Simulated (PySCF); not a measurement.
Order these species by their calculated properties.

All species are isolated and taken at one optimised geometry, non-relativistic unless stated; the electronic structure was computed with PySCF and density fitting.

The conformers computed, where there is a choice (atom-mapped SMILES and torsion angles):
- `[CH:1]#[C:2][CH2:3][P@@+:4]1([CH3:5])[CH:6]=[C:7]1[CH:8]=[CH2:9]`: C2–C3–P4–C5 -178°, C6–C7–C8–C9 -178°
- `[cH:1]1[cH:2][p:3][c:4]([CH:5]2[CH2:6][CH2:7]2)[cH:8][p:9]1`: P3–C4–C5–C6 35°
- `[CH3:1][CH2:2][P:3]([CH2:4][CH3:5])[CH2:6][CH3:7]`: C1–C2–P3–C4 178°, C2–P3–C4–C5 79°, C2–P3–C6–C7 178°
- `[CH3:1][CH:2]([CH3:3])[C@@H:4]1[CH2:5][Si@H:6]([CH2:7][F:8])[NH:9]1`: C1–C2–C4–C5 -67°, C5–Si6–C7–F8 178°
- `[CH3:1]/[CH:2]=[N:3]/[CH2:4]/[CH:5]=[N:6]/[CH3:7]`: C2–N3–C4–C5 -119°, N3–C4–C5–N6 133°
- `[CH2:1]=[N:2][C@@H:3]1[CH2:4][C@H:5]1[NH:6][CH3:7]`: C1–N2–C3–C4 -149°, C4–C5–N6–C7 160°
- `[CH3:1][c:2]1[cH:3][n:4]([CH:5]([CH3:6])[CH3:7])[cH:8][p:9]1`: C3–N4–C5–C6 -62°
- `[CH3:1][S:2][c:3]1[cH:4][cH:5][nH:6][cH:7]1`: C1–S2–C3–C4 180°
- `[CH3:1][C:2]#[C:3]/[P:4]=[C:5](\[CH3:6])[N:7]([CH3:8])[CH3:9]`: P4–C5–N7–C8 -7°
- `[CH3:1][C:2]([CH3:3])([CH3:4])[SiH2:5][CH:6]1[CH:7]=[CH:8]1`: C1–C2–Si5–C6 -59°, C2–Si5–C6–C7 93°
- `[CH3:1][CH2:2][c:3]1[cH:4][p:5][cH:6][n:7]1[CH2:8][CH3:9]`: C1–C2–C3–C4 -90°, C6–N7–C8–C9 -87°
- `[CH3:1][CH2:2][PH:3][CH2:4][CH:5]([CH3:6])[CH3:7]`: C1–C2–P3–C4 166°, C2–P3–C4–C5 175°, P3–C4–C5–C6 59°

The conformers of `N#CCCP1CCCC1` and `CC[Si@@H]1[SiH2][SiH2][SiH2][Si@H]1F` aren't listed.

(1) Rank by smallest rotational constant, highest first (GFN2-xTB).
A. `CSC1=CNC=C1`
B. `CC(C)[C@@H]1C[Si@H](CF)N1`
C. `CCP(CC)CC`
D. `Cc1cn(C(C)C)cp1`
E. `C/C=N/C/C=N/C`
F. `C=N[C@@H]1C[C@H]1NC`
G. `C1=CP=C(C2CC2)C=P1`
H. `C#CC[P@@+]1(C)C=C1C=C`

(2) Give the two extremes of that set in cm⁻¹.

(3) Rank by dipole moment, lowest first (PBE0/pcSseg-1 at GFN2-xTB geometries).
A. `CC(C)(C)[SiH2]C1C=C1`
B. `CCP(CC)CC`
C. `C/C=N/C/C=N/C`
D. `CC#C/P=C(\C)N(C)C`
E. `C1=NC2=NC=NC3=NC=NC(=N1)N23`
F. `CC(C)[C@@H]1C[Si@H](CF)N1`
G. `c1cpc(C2CC2)cp1`
H. `CSc1cc[nH]c1`

(4) Rank by HOMO energy, lowest first (PBE0/pcSseg-1 at GFN2-xTB geometries).
A. `C1=CP=C(C2CC2)C=P1`
B. `C#CC[P@@+]1(C)C=C1C=C`
C. `CC#C/P=C(\C)N(C)C`
D. `CCP(CC)CC`

(5) By how much do the two ends of that ranking differ?

(6) Rank by HOMO–LUMO gap, highest first (PBE0/pcSseg-1 at GFN2-xTB geometries).
A. `CCPCC(C)C`
B. `CC#C/P=C(\C)N(C)C`
C. `[SiH2](C1C=C1)C(C)(C)C`
D. `CC(C)[C@@H]1C[Si@H](CF)N1`
E. `CCc1cpcn1CC`
F. `N#CCCP1CCCC1`
G. `C12=NC=NC3=NC=NC(N32)=NC=N1`
H. `CC[Si@@H]1[SiH2][SiH2][SiH2][Si@H]1F`

(7) Give the two extremes of that set in kcal/mol.

Results:

(1) F (1.342 GHz), A (1.204 GHz), C (1.032 GHz), E (0.951 GHz), H (0.855 GHz), D (0.781 GHz), G (0.669 GHz), B (0.585 GHz).

(2) `CC(C)[C@@H]1C[Si@H](CF)N1`: 0.0195 cm⁻¹; `C=N[C@@H]1C[C@H]1NC`: 0.0448 cm⁻¹.

(3) E (0.00 D), C (0.72 D), A (0.88 D), G (1.03 D), B (1.23 D), F (1.95 D), H (3.21 D), D (3.52 D).

(4) B (-11.81 eV), A (-6.79 eV), D (-6.45 eV), C (-5.20 eV).

(5) By 6.61 eV, between `CC#C/P=C(\C)N(C)C` and `C#CC[P@@+]1(C)C=C1C=C`.

(6) A (7.51 eV), F (7.39 eV), D (7.04 eV), C (6.53 eV), E (6.05 eV), H (5.83 eV), B (4.66 eV), G (4.32 eV).

(7) `C1=NC2=NC=NC3=NC=NC(=N1)N23`: 100 kcal/mol; `CCPCC(C)C`: 173 kcal/mol.

Timing: 15 timed runs behind this (PBE0/pcSseg-1 NMR shielding; inputs of 14 to 23 atoms) took 16 s to 2.6 min of wall time each (median 47 s), on one thread of various Arm Neoverse and Intel Xeon processors (where recorded). Some hosts were shared with other jobs, which can slow a run.
